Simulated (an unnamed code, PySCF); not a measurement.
Species: sum formula SiPH$_{4}$, net charge 0, doublet state. It need not be the lowest isomer of its formula. 
Geometry from a B3LYP-D3(BJ)/def2-TZVP (unnamed code) optimisation:
```
Si
H 1 1.4892
H 1 1.4892 2 108.42
P 1 2.2575 2 108.18 3 -117.10
H 4 1.4177 1 96.32 2 -73.60
H 4 1.4177 5 94.78 1 96.92
```
Charge 0, spin multiplicity 2.


Quantity: enthalpy of formation at 298 K (from the atomisation energy, B3LYP-D3(BJ)/def2-TZVP harmonic zero-point and thermal terms from PySCF, and the atoms' enthalpies of formation in the G2/97 table, which holds older values for B and Si; no spin-orbit terms, and no core term in the frozen-core levels), in eV. Correlated levels leave the core frozen unless marked. Open shells are spin-unrestricted. Spin-orbit coupling is left out. Non-relativistic. The coupled-cluster limit lacks core correlation, which all-electron functionals hold. CBS(X,Y): correlation extrapolated as X^-3; Hartree-Fock from the larger set. The bracket is a focal-point correction in the basis named.

```csv
level,program,enthalpy of formation at 298 K (eV)
HF/def2-SVP,unnamed code,6.44
SVWN5/def2-TZVPD,unnamed code,-0.10
```

Problem. Estimate the value at RI-MP2/CBS(aug-cc-pV(T+d)Z,aug-cc-pV(Q+d)Z)+[CCSD(T)-MP2]/aug-cc-pV(T+d)Z as computed with the unnamed code.

Solution. 1.83 eV
